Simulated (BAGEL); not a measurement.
# SiPH4Cl+ (SMILES [PH2+][SiH2]Cl) at UHF/6-31G(d) (density fitting with qzvpp-jkfit, spherical functions)

Aim: the energy change on altering one bond length of SiPH4Cl+ at UHF/6-31G* (density fitting with qzvpp-jkfit, spherical functions), from 2 runs. 

Program for the calculation: BAGEL 1.2.2.

3 further runs of the same task are left out: 3 set aside as unsound or not needed. Runs told in other sessions of the task aren't counted.

### Step 1. The system as given

SiPH4Cl+ has 7 atoms, charge +1, and is taken as a doublet. SMILES: `[PH2+][SiH2]Cl`. The coordinates come from a GFN2-xTB relaxation. This is one conformer, not always the lowest.

Bond lengths: P1–Si2 2.422 Å, Si2–Cl3 1.961 Å, P1–H4 1.391 Å, P1–H5 1.391 Å, Si2–H6 1.456 Å, Si2–H7 1.462 Å. Angles: P1–Si2–Cl3 108.0°, P1–Si2–H6 97.3°, P1–Si2–H7 95.4°, Cl3–Si2–H6 118.5°, Cl3–Si2–H7 116.6°, Si2–P1–H4 116.9°, Si2–P1–H5 113.0°, H6–Si2–H7 115.5°, H4–P1–H5 97.6°.

### Step 2. The energy at UHF/6-31G(d) (density fitting with qzvpp-jkfit, spherical functions)

hf.json reads:

```json
{ "bagel" : [

{
  "title" : "molecule",
  "basis" : "6-31gs.json",
  "df_basis" : "qzvpp-jkfit",
  "angstrom" : "true",
  "geometry" : [
    { "atom" : "P", "xyz" : [   -1.298530,    0.216930,   -0.350690 ] },
    { "atom" : "Si", "xyz" : [    0.906470,   -0.130240,    0.590350 ] },
    { "atom" : "Cl", "xyz" : [    0.948810,   -1.918810,    1.392180 ] },
    { "atom" : "H", "xyz" : [   -1.688430,   -0.641210,   -1.373930 ] },
    { "atom" : "H", "xyz" : [   -1.405610,    1.409140,   -1.058760 ] },
    { "atom" : "H", "xyz" : [    0.913740,    1.027050,    1.473130 ] },
    { "atom" : "H", "xyz" : [    1.623550,    0.037150,   -0.672280 ] }
  ]
},
{ "title" : "uhf", "charge" : 1, "nopen" : 1 },
{ "title" : "print", "file" : "orbitals.molden", "orbitals" : "true" }

]}
```

The basis set 6-31G* is read from a file made from the Basis Set Exchange's data (not shown).

Run with:

```console
$ BAGEL_NUM_THREADS=1 BAGEL hf.json > hf.out
```

The log of the run:

```text
* using 1 threads per process

  ===============================================================
  ===============================================================

  *** Geometry ***

  { "atom" : "P", "xyz" : [     -2.453866,      0.409938,     -0.662708 ] },
  { "atom" : "Si", "xyz" : [      1.712980,     -0.246118,      1.115600 ] },
  { "atom" : "Cl", "xyz" : [      1.792991,     -3.626025,      2.630839 ] },
  { "atom" : "H", "xyz" : [     -3.190670,     -1.211711,     -2.596351 ] },
  { "atom" : "H", "xyz" : [     -2.656218,      2.662889,     -2.000766 ] },
  { "atom" : "H", "xyz" : [      1.726718,      1.940843,      2.783812 ] },
  { "atom" : "H", "xyz" : [      3.068065,      0.070203,     -1.270425 ] },

  Number of auxiliary basis functions:      456

  Since a DF basis is specified, we compute 2- and 3-index integrals:
    o Being stored without compression. Storage requirement is 0.014 GB

  Number of basis functions:       62
  Number of electrons      :       50

    * METHOD: MOLECULE                             0.17

  *** Open-shell HF ***

  === Nuclear Repulsion ===
   190.8391932356

      * DIIS with orbital gradients will be used.

  === UHF iteration (6-31gs.json) ===
      0      -1091.08508025          0.02375415           0.09
      1      -1091.17138853          0.00908188           0.09
      2      -1091.18224420          0.00353940           0.09
      3      -1091.18416156          0.00106623           0.09
      4      -1091.18471760          0.00038053           0.09
      5      -1091.18486135          0.00017752           0.09
      6      -1091.18490253          0.00006995           0.09
      7      -1091.18490897          0.00002753           0.09
      8      -1091.18490988          0.00000636           0.09
      9      -1091.18490994          0.00000214           0.09
     10      -1091.18490995          0.00000087           0.09
     11      -1091.18490995          0.00000033           0.09
     12      -1091.18490995          0.00000015           0.09
     13      -1091.18490995          0.00000008           0.09
     14      -1091.18490995          0.00000005           0.09
     15      -1091.18490995          0.00000003           0.09
     16      -1091.18490995          0.00000001           0.09
     17      -1091.18490995          0.00000000           0.09
    * SCF iteration converged.

    * S^2 (UHF) is 0.7582

    * Permanent dipole moment:
           (    0.977827,    -1.412803,     1.093675) a.u.

    * METHOD: UHF                                  1.76

    * METHOD: PRINT                                0.01

  ===============================================================
```

Run time: 2.1 s. Hardware: 1 thread of Arm Neoverse V2, shared host.

### Step 3. The distorted shape at the same level

calc.json reads:

```json
{ "bagel": [

{
  "title": "molecule",
  "basis": "6-31gs.json",
  "df_basis": "qzvpp-jkfit",
  "angstrom": true,
  "geometry": [
    { "atom": "P", "xyz": [      -3.062574,       0.494673,      -1.103541 ] },
    { "atom": "Si", "xyz": [       0.906470,      -0.130240,       0.590350 ] },
    { "atom": "Cl", "xyz": [       0.948810,      -1.918810,       1.392180 ] },
    { "atom": "H", "xyz": [      -3.452474,      -0.363467,      -2.126781 ] },
    { "atom": "H", "xyz": [      -3.169654,       1.686883,      -1.811611 ] },
    { "atom": "H", "xyz": [       0.913740,       1.027050,       1.473130 ] },
    { "atom": "H", "xyz": [       1.623550,       0.037150,      -0.672280 ] }
  ]
},

{ "title": "uhf", "charge": 1, "nopen": 1 },

{ "title": "print", "file": "orbitals.molden", "orbitals": true }

]}
```

The basis set 6-31G* is read from a file made from the Basis Set Exchange's data (not shown).

Run with:

```console
$ BAGEL_NUM_THREADS=1 BAGEL calc.json > calc.out
```

The log of the run:

```text
* using 1 threads per process

  ===============================================================
  ===============================================================

  *** Geometry ***

  { "atom" : "P", "xyz" : [     -5.787426,      0.934796,     -2.085390 ] },
  { "atom" : "Si", "xyz" : [      1.712980,     -0.246118,      1.115600 ] },
  { "atom" : "Cl", "xyz" : [      1.792991,     -3.626025,      2.630839 ] },
  { "atom" : "H", "xyz" : [     -6.524230,     -0.686853,     -4.019034 ] },
  { "atom" : "H", "xyz" : [     -5.989778,      3.187747,     -3.423449 ] },
  { "atom" : "H", "xyz" : [      1.726718,      1.940843,      2.783812 ] },
  { "atom" : "H", "xyz" : [      3.068065,      0.070203,     -1.270425 ] },

  Number of auxiliary basis functions:      456

  Since a DF basis is specified, we compute 2- and 3-index integrals:
    o Being stored without compression. Storage requirement is 0.014 GB

  Number of basis functions:       62
  Number of electrons      :       50

    * METHOD: MOLECULE                             0.16

  *** Open-shell HF ***

  === Nuclear Repulsion ===
   152.9259134387

      * DIIS with orbital gradients will be used.

  === UHF iteration (6-31gs.json) ===
      0      -1091.03334856          0.02371255           0.09
      1      -1091.11599667          0.00895887           0.09
      2      -1091.12555706          0.00354207           0.09
      3      -1091.12733903          0.00074519           0.09
      4      -1091.12764637          0.00027265           0.09
      5      -1091.12771902          0.00019033           0.09
      6      -1091.12778047          0.00008029           0.09
      7      -1091.12779105          0.00003493           0.09
      8      -1091.12779339          0.00000842           0.09
      9      -1091.12779353          0.00000255           0.09
     10      -1091.12779355          0.00000098           0.09
     11      -1091.12779356          0.00000042           0.09
     12      -1091.12779356          0.00000016           0.09
     13      -1091.12779356          0.00000007           0.09
     14      -1091.12779356          0.00000004           0.09
     15      -1091.12779356          0.00000003           0.09
     16      -1091.12779356          0.00000001           0.09
     17      -1091.12779356          0.00000000           0.09
    * SCF iteration converged.

    * S^2 (UHF) is 0.7612

    * Permanent dipole moment:
           (   -1.641031,    -0.841781,    -0.010599) a.u.

    * METHOD: UHF                                  1.77

    * METHOD: PRINT                                0.01

  ===============================================================
```

Wall time 2.1 s (1 thread of Arm Neoverse V2, shared host).

### Step 4. Summary of results

At UHF/6-31G* (density fitting with qzvpp-jkfit, spherical functions):

| quantity | value |
| --- | --- |
| first shape: total energy | -1091.18491 Eh |
| first shape: ⟨S²⟩ | 0.758 |
| distorted shape: total energy | -1091.12779 Eh |
| distorted shape: ⟨S²⟩ | 0.761 |
| energy change with the P1–Si2 bond stretched from 2.422 to 4.360 Å | 1.554 eV |

**Reading.** With the P1–Si2 bond stretched from 2.422 to 4.360 Å the energy rises by 1.55 eV (36 kcal/mol). The first shape isn't relaxed at this level, so the change isn't measured from a minimum.
